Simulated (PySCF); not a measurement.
Computed with B3LYP-D3(BJ)/def2-TZVP (PySCF). Gas-phase values, no solvent. One relaxed conformer stands for a flexible species; it need not be the lowest. B3LYP has the VWN-RPA correlation part, as in Gaussian. 

Reference species (SMILES): `CC(C)=O` (neutral, multiplicity 1).

| Property | Result |
|---|---|
| HOMO–LUMO gap | 6.36 eV |

Changed species: `C=COC` (C–C–O–C torsion 0°).

Problem. Predict the effect on the HOMO–LUMO gap.

Solution. the HOMO–LUMO gap rises by 0.76 eV, to 7.12 eV.
